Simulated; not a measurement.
Surface energy of the (110) face of fcc Al at several levels of theory

No measured value is used here.

```json
[
 {"level (code)": "LDA", "value (J/m²)": "1.16"},
 {"level (code)": "PBE", "value (J/m²)": "…"},
 {"level (code)": "PBEsol", "value (J/m²)": "1.16"}
]
```

**Question.** Fill in the missing entries.

**Answer.** 
- PBE, value (J/m²): 0.99

Computed faces are unreconstructed. Each level is taken at its own relaxed cell. The program's density-functional and Hartree–Fock values are scalar-relativistic unless marked +SOC, with PAW data made under PBE.
